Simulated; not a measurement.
fcc Pd: surface energy of the (111) face by level of theory

No measured value is used here.

Problem. Put these levels in order of the surface energy of the (111) face that they give for fcc Pd, smallest first: LDA, PBE, PBEsol.

Solution. PBE (1.36 J/m²), PBEsol (1.70 J/m²), LDA (1.90 J/m²)

Computed faces are unreconstructed. Each level is taken at its own relaxed cell. The program's density-functional and Hartree–Fock values are scalar-relativistic unless marked +SOC, with PAW data made under PBE.
